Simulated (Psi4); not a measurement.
# AlH3S (SMILES [AlH2][SH]): a chain of runs

We compute a geometry optimisation (CAM-B3LYP/6-31G**), then the harmonic vibrations, then the energy (SCS-MP2/aug-cc-pVDZ) of AlH3S. 

Program for the calculation: Psi4 1.11.

**1. The structure to begin with**

AlH3S: 5 atoms, total charge 0, spin state singlet. SMILES: `[AlH2][SH]`. Geometry: relaxed at PBE0-D4/def2-TZVP. The run starts from this shape.

Bond lengths: Al1–S2 2.181 Å, Al1–H3 1.579 Å, Al1–H4 1.581 Å, S2–H5 1.344 Å. Angles: Al1–S2–H5 93.7°, S2–Al1–H3 116.5°, S2–Al1–H4 118.9°, H3–Al1–H4 124.6°.

**2. A structure relaxation at CAM-B3LYP/6-31G(d,p) (density fitting, Cartesian functions) (run 1)**

The input, alh3s.py:

```python
import psi4

psi4.set_memory(1600000000)
psi4.set_num_threads(1)
psi4.core.set_output_file('run.log', False)

geom = psi4.geometry("""
0 1
Al    -0.616100    -0.064200    -0.181700
S      1.129100    -0.343100     1.096600
H     -1.981700    -0.650100     0.351100
H     -0.441100     0.696000    -1.556400
H      1.959700     0.287800     0.249000
""")

psi4.set_options({
    'basis': '6-31G**',
    'geom_maxiter': 60,
})

result = psi4.optimize('cam-b3lyp')
print('E =', round(result, 9))
print(geom.to_string(dtype='xyz', units='Angstrom'))
```

Command:

```console
$ python alh3s.py
```

run.log:

```text
gradient() will perform analytic gradient computation.

   => Loading Basis Set <=

    Name: 6-31G**
    Role: ORBITAL
    Keyword: BASIS

         ---------------------------------------------------------
                                   SCF
                              RKS Reference
                        1 Threads,   1525 MiB Core
         ---------------------------------------------------------

  ==> Geometry <==

    Molecular point group: c1
    Full point group: C1

    Geometry (in Angstrom), charge = 0, multiplicity = 1:

       Center              X                  Y                   Z               Mass
    ------------   -----------------  -----------------  -----------------  -----------------
         AL          -0.922820071834     0.135317631718    -0.652749012943    26.981538530000
         S            0.822379928166    -0.143582368282     0.625550987057    31.972071174400
         H           -2.288420071834    -0.450582368282    -0.119949012943     1.007825032230
         H           -0.747820071834     0.895517631718    -2.027449012943     1.007825032230
         H            1.652979928166     0.487317631718    -0.222049012943     1.007825032230

  Running in c1 symmetry.

  Rotational constants: A =      2.96015  B =      0.21579  C =      0.20113 [cm^-1]
  Rotational constants: A =  88743.06289  B =   6469.22985  C =   6029.67595 [MHz]
  Nuclear repulsion =   73.814899731463512

  Charge       = 0
  Multiplicity = 1
  Electrons    = 32
  Nalpha       = 16
  Nbeta        = 16

  ==> Algorithm <==

  SCF Algorithm Type is DF.
  DIIS enabled.
  MOM disabled.
  Fractional occupation disabled.
  Guess Type is SAD.
  Energy threshold   = 1.00e-08
  Density threshold  = 1.00e-08
  Integral threshold = 1.00e-12

  ==> Primary Basis <==

  Basis Set: 6-31G**
    Blend: 6-31G**
    Number of shells: 25
    Number of basis functions: 53
    Number of Cartesian functions: 53
    Spherical Harmonics?: false
    Max angular momentum: 2

  ==> DFT Potential <==

   => LibXC <=

    Version 7.1.2

   => Composite Functional: CAM-B3LYP <=

    CAM-B3LYP Hyb-GGA Exchange-Correlation Functional

    Deriv               =              1
    GGA                 =           TRUE
    Meta                =          FALSE

    Exchange Hybrid     =           TRUE
    MP2 Hybrid          =          FALSE

   => Exchange Functionals <=

    0.3500         Becke 88 [omega = 0.3300]
    0.4600   Short-range recipe for B88 functional - erf [omega = 0.3300]

   => Exact (HF) Exchange <=

    0.4600            HF,LR [omega = 0.3300]
    0.1900               HF

   => Correlation Functionals <=

    0.1900   Vosko, Wilk & Nusair (VWN5)
    0.8100   Lee, Yang & Parr

   => LibXC Density Thresholds  <==

    XC_HYB_GGA_XC_CAM_B3LYP:  1.00E-14

   => Molecular Quadrature <=

    Radial Scheme          =       TREUTLER
    Pruning Scheme         =           NONE
    Nuclear Scheme         =       TREUTLER

    Blocking Scheme        =         OCTREE
    BS radius alpha        =              1
    Pruning alpha          =              1
    Radial Points          =             75
    Spherical Points       =            302
    Total Points           =         109067
    Total Blocks           =            863
    Max Points             =            256
    Max Functions          =             52
    Weights Tolerance      =       1.00E-15

   => Loading Basis Set <=

    Name: (6-31G** AUX)
    Role: JKFIT
    Keyword: DF_BASIS_SCF

  ==> Integral Setup <==

  DFHelper Memory: AOs need 0.022 GiB; user supplied 0.981 GiB.
  SCF_SUBTYPE=INCORE selected. In-core MEM_DF algorithm will be used.
  Using in-core AOs.

  ==> MemDFJK: Density-Fitted J/K Matrices <==

    J tasked:                   Yes
    K tasked:                   Yes
    wK tasked:                  Yes
    Omega:                3.300E-01
    Memory [MiB]:              1005
    Algorithm:                 Core
    Schwarz Cutoff:           1E-12
    Mask sparsity (%):       1.2816
    Fitting Condition:        1E-10

   => Auxiliary Basis Set <=

  Basis Set: (6-31G** AUX)
    Blend: CC-PVDZ-JKFIT
    Number of shells: 99
    Number of basis functions: 335
    Number of Cartesian functions: 335
    Spherical Harmonics?: false
    Max angular momentum: 3

  Cached 100.0% of DFT collocation blocks in 0.136 [GiB].

  Minimum eigenvalue in the overlap matrix is 1.0216958916E-02.
  Reciprocal condition number of the overlap matrix is 1.9242355692E-03.
    Using symmetric orthogonalization.

  ==> Pre-Iterations <==

  SCF Guess: Superposition of Atomic Densities via on-the-fly atomic UHF (no occupation information).

   -------------------------
    Irrep   Nso     Nmo
   -------------------------
     A         53      53
   -------------------------
    Total      53      53
   -------------------------

  ==> Iterations <==

                           Total Energy        Delta E     RMS |[F,P]|

   @DF-RKS iter SAD:  -641.91095556115465   -6.41911e+02   0.00000e+00
[... 3 lines left out ...]
   @DF-RKS iter   4:  -642.42570215760111   -1.84524e-04   8.13479e-05 DIIS
[... 3 lines left out ...]
   @DF-RKS iter   8:  -642.42571730050418   -7.16341e-10   1.24438e-07 DIIS
[... 30 lines left out ...]
    Final Occupation by Irrep:
[... 11 lines left out ...]
    Two-Electron Energy =                 354.0649294156631868
[... 3 lines left out ...]
    Total Energy =                       -642.4257173005861432
[... 91 lines left out ...]
    Weights Tolerance      =       1.00E-15
[... 56 lines left out ...]
	  Convergence Criteria     1.00e-06 *    3.00e-04 *             o    1.20e-03 *             o~
[... 129 lines left out ...]
   @DF-RKS iter   1:  -642.42578039268642    8.57237e-04   3.13950e-05 DIIS
[... 3 lines left out ...]
   @DF-RKS iter   5:  -642.42578387376932   -3.56317e-09   2.23569e-07 DIIS
[... 9 lines left out ...]
    Final Occupation by Irrep:
[... 11 lines left out ...]
    Two-Electron Energy =                 354.0092209556563034
[... 3 lines left out ...]
    Total Energy =                       -642.4257838739127919
[... 59 lines left out ...]
    Weights Tolerance      =       1.00E-15
[... 56 lines left out ...]
	  Convergence Criteria     1.00e-06 *    3.00e-04 *             o    1.20e-03 *             o
[... 92 lines left out ...]
   @DF-RKS iter   1:  -642.42578961490460    1.11675e-04   1.23156e-05 DIIS
[... 3 lines left out ...]
   @DF-RKS iter   5:  -642.42579017992625   -6.16524e-10   9.70317e-08 DIIS
[... 9 lines left out ...]
    Final Occupation by Irrep:
[... 11 lines left out ...]
    Two-Electron Energy =                 353.9872321169397651
[... 3 lines left out ...]
    Total Energy =                       -642.4257901799553565
[... 59 lines left out ...]
    Weights Tolerance      =       1.00E-15
[... 56 lines left out ...]
	  Convergence Criteria     1.00e-06 *    3.00e-04 *             o    1.20e-03 *             o
[... 76 lines left out ...]
   @DF-RKS iter   2:  -642.42578355044907   -4.28266e-07   2.60682e-06 DIIS
[... 3 lines left out ...]
   @DF-RKS iter   6:  -642.42578359772415   -1.22782e-11   2.28480e-08 DIIS
[... 14 lines left out ...]
  @DF-RKS Final Energy:  -642.42578359772551
[... 6 lines left out ...]
    DFT Exchange-Correlation Energy =     -34.5027806230888103
[... 17 lines left out ...]
 Dipole X            :          0.2953033           -0.3867743           -0.0914710
[... 92 lines left out ...]
	                                 ==> Convergence Check <==
[... 78 lines left out ...]
    Weights Tolerance      =       1.00E-15
[... 23 lines left out ...]
   @DF-RKS iter   2:  -642.42579141802685   -2.52500e-07   1.92344e-06 DIIS
[... 3 lines left out ...]
   @DF-RKS iter   6:  -642.42579144539297   -5.45697e-12   1.72883e-08 DIIS
[... 14 lines left out ...]
  @DF-RKS Final Energy:  -642.42579144539388
[... 6 lines left out ...]
    DFT Exchange-Correlation Energy =     -34.5028204211962404
[... 17 lines left out ...]
 Dipole X            :          0.2896311           -0.3837368           -0.0941057
[... 92 lines left out ...]
	                                 ==> Convergence Check <==
[... 78 lines left out ...]
    Weights Tolerance      =       1.00E-15
[... 23 lines left out ...]
   @DF-RKS iter   2:  -642.42579165112204   -1.26639e-08   6.22681e-07 DIIS
[... 3 lines left out ...]
  Energy and wave function converged.
[... 20 lines left out ...]
      17A     -0.017420    18A      0.044180    19A      0.079998
      20A      0.097753    21A      0.127118    22A      0.166491
      23A      0.221047    24A      0.243448    25A      0.260378
[... 8 lines of this table left out ...]
      50A      2.661896    51A      2.729602    52A      2.809870
      53A      4.031918

    Final Occupation by Irrep:
              A
    DOCC [    16 ]
    NA   [    16 ]
    NB   [    16 ]

  @DF-RKS Final Energy:  -642.42579165266670

   => Energetics <=

    Nuclear Repulsion Energy =             73.7309441592845474
    One-Electron Energy =               -1035.6467476889304180
    Two-Electron Energy =                 353.9928411903656524
    DFT Exchange-Correlation Energy =     -34.5028293133864494
    Empirical Dispersion Energy =           0.0000000000000000
    VV10 Nonlocal Energy =                  0.0000000000000000
    Total Energy =                       -642.4257916526667032

Computation Completed

Properties will be evaluated at   0.000000,   0.000000,   0.000000 [a0]

Properties computed using the SCF density matrix

 Multipole Moments:

 ------------------------------------------------------------------------------------
     Multipole            Electronic (a.u.)      Nuclear  (a.u.)        Total (a.u.)
 ------------------------------------------------------------------------------------

 L = 1.  Multiply by 2.5417464519 to convert [e a0] to [Debye]
 Dipole X            :          0.2879443           -0.3820560           -0.0941116
 Dipole Y            :         -0.5017451            0.7368378            0.2350927
 Dipole Z            :          1.0784384           -1.5675854           -0.4891469
 Magnitude           :                                                    0.5508087

 ------------------------------------------------------------------------------------

	total time  =          2 seconds =       0.03 minutes

         ------------------------------------------------------------
                                   SCF GRAD
         ------------------------------------------------------------

  ==> Geometry <==

    Molecular point group: c1
    Full point group: C1

    Geometry (in Angstrom), charge = 0, multiplicity = 1:

       Center              X                  Y                   Z               Mass
    ------------   -----------------  -----------------  -----------------  -----------------
         AL          -0.927823623881     0.132987981680    -0.650696070672    26.981538530000
         S            0.825511617520    -0.141278191711     0.622682018665    31.972071174400
         H           -2.284755998461    -0.454279129943    -0.111006533557     1.007825032230
         H           -0.749002964512     0.892136496001    -2.021249139554     1.007825032230
         H            1.685104890681     0.483667719511    -0.201138162535     1.007825032230

  Nuclear repulsion =   73.730944159284547

   => Molecular Quadrature <=

    Radial Scheme          =       TREUTLER
    Pruning Scheme         =           NONE
    Nuclear Scheme         =       TREUTLER

    Blocking Scheme        =         OCTREE
    BS radius alpha        =              1
    Pruning alpha          =              1
    Radial Points          =             75
    Spherical Points       =            302
    Total Points           =         109101
    Total Blocks           =            873
    Max Points             =            256
    Max Functions          =             52
    Weights Tolerance      =       1.00E-15

  -Total Gradient:
     Atom            X                  Y                   Z
    ------   -----------------  -----------------  -----------------
       1        0.000008228840    -0.000025891798     0.000020177234
       2        0.000009886910     0.000018092147    -0.000022808212
       3       -0.000004890791     0.000004136711     0.000002505872
       4        0.000005086018     0.000011085813    -0.000006933409
       5       -0.000004516987    -0.000001576461     0.000001713959

	total time  =          1 seconds =       0.02 minutes

    			-----------------------------------------

    			 OPTKING 3.0: for geometry optimizations

    			        with contributions from

    			-----------------------------------------

	                            ===> Fragment 1 <==

	 Z (Atomic Numbers)          Masses                          Geom
	      13.000000            26.981539         -1.75333254  0.25131086 -1.22963736
	      16.000000            31.972071          1.55999087 -0.26697709  1.17669848
	       1.000000             1.007825         -4.31756310 -0.85846314 -0.20977195
	       1.000000             1.007825         -1.41541047  1.68589364 -3.81960731
	       1.000000             1.007825          3.18438674  0.91399953 -0.38009604

	 - Coordinate -           - BOHR/RAD -       - ANG/DEG -
	 R(1,2)           =         4.127613           2.184239
	 R(1,3)           =         2.974391           1.573980
	 R(1,4)           =         2.979960           1.576927
[... 6 lines of this table left out ...]
	 D(4,1,2,5)       =        -0.000174          -0.009976

	        --- Internal Coordinate Step in ANG or DEG, aJ/ANG or AJ/DEG ---
	-------------------------------------------------------------------------------
	           Coordinate      Previous         Force          Change          New
	           ----------      --------        ------          ------        ------
	               R(1,2)       2.18424        0.00009        0.00003       2.18427
	               R(1,3)       1.57398       -0.00005       -0.00002       1.57396
	               R(1,4)       1.57693       -0.00010       -0.00005       1.57688
[... 6 lines of this table left out ...]
	           D(4,1,2,5)      -0.00998        0.00000        0.00998       0.00000
	-------------------------------------------------------------------------------

	                                 ==> Convergence Check <==

	Measures of convergence in internal coordinates in au.

	Criteria marked as inactive (o), active & met (*), and active & unmet ( ).

	----------------------------------------------------------------------------------------------
	   Step    Total Energy     Delta E     Max Force     RMS Force      Max Disp      RMS Disp
	----------------------------------------------------------------------------------------------
	  Convergence Criteria     1.00e-06 *    3.00e-04 *             o    1.20e-03 *             o
	----------------------------------------------------------------------------------------------
	     6    -642.42579165   -2.07e-07 *    2.14e-05 *    1.33e-05 o    3.03e-04 *    1.49e-04 o  ~
	----------------------------------------------------------------------------------------------

Next Geometry in Ang
	Fragment 1 (Ang)

	   Al  -0.9278519632   0.1331927180  -0.6507698700
	    S   0.8254171228  -0.1413202882   0.6226926023
	    H  -2.2845744597  -0.4543618518  -0.1109187690
	    H  -0.7491364700   0.8921305115  -2.0213965977
	    H   1.6851796914   0.4835937861  -0.2010152532

    Final optimized geometry and variables:
    Molecular point group: c1
    Full point group: C1

    Geometry (in Angstrom), charge = 0, multiplicity = 1:

    AL          -0.927823623881     0.132987981680    -0.650696070672
    S            0.825511617520    -0.141278191711     0.622682018665
    H           -2.284755998461    -0.454279129943    -0.111006533557
    H           -0.749002964512     0.892136496001    -2.021249139554
    H            1.685104890681     0.483667719511    -0.201138162535

[set-up sections that repeat, and orbital energies of the middle runs, are left out above]
```

On the terminal:

```text
Some dependencies such as QCElemental have not yet finished migration to pydantic v2. If issues are encountered please downgrade pydantic or upgrade QCElemental as appropriate
	Energy has increased in a minimization.
	Energy ratio indicates iffy step.
	Intrafrag trust radius decreased to   0.25.
	Unable to completely converge to displaced geometry.
	RMS(dx):  1.743e-06 	Max(dx):  5.098e-06 	RMS(dq):  5.214e-06
	Previous geometry is closer to target in internal coordinates, so using that one.

	Best geometry has RMS(Delta(q)) = 1.74e-06

Optimizer: Optimization complete!
E = -642.425791653
5
0 1 AlH3S
Al                   -0.927823623881     0.132987981680    -0.650696070672
S                     0.825511617520    -0.141278191711     0.622682018665
H                    -2.284755998461    -0.454279129943    -0.111006533557
H                    -0.749002964512     0.892136496001    -2.021249139554
H                     1.685104890681     0.483667719511    -0.201138162535
```

Run time: 22 s. Hardware: 1 thread of AMD EPYC 7R13 (Zen 3), shared host; peak memory 0.4 GiB.

Step by step:

```csv
step,energy from the first frame kept (eV),largest force (eV/Å)
0,0.0000,0.1457
1,-0.0018,0.0325
2,-0.0020,0.0118
3,-0.0018,0.0424
4,-0.0020,0.0061
5,-0.0020,0.0017
```

After the run. Bond lengths: Al1–S2 2.184 Å, Al1–H3 1.574 Å, Al1–H4 1.577 Å, S2–H5 1.345 Å. Angles: Al1–S2–H5 95.6°, S2–Al1–H3 116.4°, S2–Al1–H4 118.4°, H3–Al1–H4 125.1°.

(Part 1 of 2 ends here.)
